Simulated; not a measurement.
**Molecular dynamics of CH$_{7}$FSi**

input.yaml

```yaml
crystal:
  periodic: [false, false, false]
  atoms:
    - { symbol: Si, position_ang: [-0.112737, -0.048723, -1.739616] }
    - { symbol: H, position_ang: [-0.060789, -0.532403, -3.093578] }
    - { symbol: H, position_ang: [1.238109, 0.076172, -1.268148] }
    - { symbol: H, position_ang: [-0.838666, -1.012929, -0.960981] }
    - { symbol: H, position_ang: [-0.781086, 1.222081, -1.751428] }
    - { symbol: C, position_ang: [0.122063, 0.032323, 1.795931] }
    - { symbol: F, position_ang: [-0.236902, 0.89314, 0.745066] }
    - { symbol: H, position_ang: [1.215145, -0.166608, 1.788025] }
    - { symbol: H, position_ang: [-0.404695, -0.941698, 1.706334] }
    - { symbol: H, position_ang: [-0.140543, 0.478546, 2.778397] }
basis:
  gaussian: { orbitals: STO-3G }
hamiltonian:
  xc: cam_b3lyp
  dispersion: d4
md:
  timestep: 0.5
  n_steps: 266
  ensemble: nve
  temperature: 200.0
  initial_velocities: maxwell_boltzmann
  seed: 79577
  masses: [{ species: H, mass: 3.016 }]
```

Command:

```bash
$ dft run input.yaml --threads 1 --pin off --max-ram 2048MiB --backend cpu --events-out ev --progress --plain --runs-dir out
```

It starts from a relaxed structure.

Output, in part (step lines, the closing report, with atoms numbered from 0):

```
md step     0: t =     0.00 fs  T =   200.0 K  F+E_penalty+E_count = -11598.58201973 eV  E_kin = 0.206816 eV  conserved = -11598.37520373 eV  (18 SCF iters)
md step     1: t =     0.50 fs  T =   197.5 K  F+E_penalty+E_count = -11598.57940161 eV  E_kin = 0.204210 eV  conserved = -11598.37519179 eV  (19 SCF iters)
md step     2: t =     1.00 fs  T =   190.0 K  F+E_penalty+E_count = -11598.57166192 eV  E_kin = 0.196525 eV  conserved = -11598.37513721 eV  (20 SCF iters)
md step     3: t =     1.50 fs  T =   178.6 K  F+E_penalty+E_count = -11598.55970004 eV  E_kin = 0.184653 eV  conserved = -11598.37504656 eV  (20 SCF iters)
md step     4: t =     2.00 fs  T =   164.4 K  F+E_penalty+E_count = -11598.54497885 eV  E_kin = 0.170046 eV  conserved = -11598.37493334 eV  (20 SCF iters)
md step     5: t =     2.50 fs  T =   149.4 K  F+E_penalty+E_count = -11598.52930794 eV  E_kin = 0.154491 eV  conserved = -11598.37481645 eV  (20 SCF iters)
md step     6: t =     3.00 fs  T =   135.2 K  F+E_penalty+E_count = -11598.51454546 eV  E_kin = 0.139829 eV  conserved = -11598.37471663 eV  (19 SCF iters)
md step     7: t =     3.50 fs  T =   123.4 K  F+E_penalty+E_count = -11598.50227371 eV  E_kin = 0.127622 eV  conserved = -11598.37465187 eV  (19 SCF iters)
[... lines left out ...]
md step   263: t =   131.50 fs  T =   121.8 K  F+E_penalty+E_count = -11598.50094820 eV  E_kin = 0.125934 eV  conserved = -11598.37501390 eV  (19 SCF iters)
md step   264: t =   132.00 fs  T =   112.6 K  F+E_penalty+E_count = -11598.49141305 eV  E_kin = 0.116470 eV  conserved = -11598.37494299 eV  (19 SCF iters)
md step   265: t =   132.50 fs  T =   102.2 K  F+E_penalty+E_count = -11598.48054927 eV  E_kin = 0.105690 eV  conserved = -11598.37485882 eV  (19 SCF iters)
md step   266: t =   133.00 fs  T =    91.8 K  F+E_penalty+E_count = -11598.46969186 eV  E_kin = 0.094919 eV  conserved = -11598.37477276 eV  (20 SCF iters)
Total energy: -11598.46977902 eV, -426.2359026538 hartree
Atom 0 at    -0.141715    -0.050658    -1.721196 Å, force    -0.071964     0.122019     0.406947 eV/Å
Atom 1 at    -0.157787    -0.654600    -3.030146 Å, force    -0.235772     0.320477    -0.051268 eV/Å
Atom 2 at     1.240053    -0.055733    -1.323946 Å, force    -0.026406     0.288942     0.007396 eV/Å
Atom 3 at    -0.846321    -0.928554    -0.840297 Å, force    -0.153758    -0.234672    -0.023881 eV/Å
Atom 4 at    -0.786223     1.258380    -1.644143 Å, force     0.437733    -0.503377    -0.453135 eV/Å
Atom 5 at     0.100788     0.012997     1.748890 Å, force     1.503109    -0.243752    -0.017702 eV/Å
Atom 6 at    -0.143151     0.943850     0.737005 Å, force     0.073619     0.089171    -0.460260 eV/Å
Atom 7 at     1.184230     0.083068     2.108885 Å, force    -1.117573    -0.101332    -0.310488 eV/Å
Atom 8 at    -0.079828    -1.038025     1.410885 Å, force     0.013562     0.324024     0.023765 eV/Å
Atom 9 at    -0.562639     0.234173     2.583971 Å, force    -0.422550    -0.061499     0.878626 eV/Å
Dipole moment:     0.029271    -0.074733     0.187911 e Å
```

The steps, from the saved trajectory:

```tsv
time (fs)	T (K)	potential energy less start (eV)	conserved less start (meV/atom)
0.0	200	0.000	0.00
4.0	115	0.089	0.06
8.0	102	0.101	0.02
12.0	46	0.160	0.06
16.0	110	0.093	0.02
20.0	123	0.080	0.05
24.0	158	0.044	0.02
28.0	112	0.091	0.05
32.0	107	0.097	0.02
36.0	55	0.150	0.05
40.0	76	0.129	0.03
44.0	100	0.103	0.04
48.0	137	0.065	0.03
52.0	134	0.069	0.03
56.0	86	0.118	0.04
60.0	76	0.128	0.03
64.0	60	0.145	0.05
68.0	119	0.084	0.02
72.0	103	0.101	0.05
76.0	138	0.064	0.01
80.0	95	0.109	0.05
84.0	98	0.105	0.02
88.0	50	0.156	0.06
92.0	97	0.106	0.01
96.0	91	0.114	0.06
100.0	162	0.039	0.01
104.0	94	0.111	0.06
108.0	99	0.105	0.02
112.0	56	0.149	0.05
116.0	107	0.097	0.02
120.0	112	0.092	0.04
124.0	133	0.069	0.02
128.0	111	0.093	0.04
132.0	113	0.091	0.03
```

The run went to its last step. The conserved energy stayed within 0.059 meV per atom of its start (net change 0.043 meV per atom), so the integration is sound. The temperature averaged 0.52 of the 200 K drawn at the start: a run that starts near a minimum puts about half its kinetic energy into the potential. A run of 0.13 ps of so small a system gives no equilibrium averages. Limits of this set-up: minimal basis.

The same pairs are bonded in the first frame and the last. Pairs count as bonded within 1.25 times the sum of covalent radii (0.12 Å more for H–H).

Last frame:

```xyz
10
Properties=species:S:1:pos:R:3
Si -0.142 -0.051 -1.721
H -0.158 -0.655 -3.030
H 1.240 -0.056 -1.324
H -0.846 -0.929 -0.840
H -0.786 1.258 -1.644
C 0.101 0.013 1.749
F -0.143 0.944 0.737
H 1.184 0.083 2.109
H -0.080 -1.038 1.411
H -0.563 0.234 2.584
```

Run time: 13 min on 1 thread of AMD EPYC (Zen 3), on a shared host, peak memory 0.099 GiB.
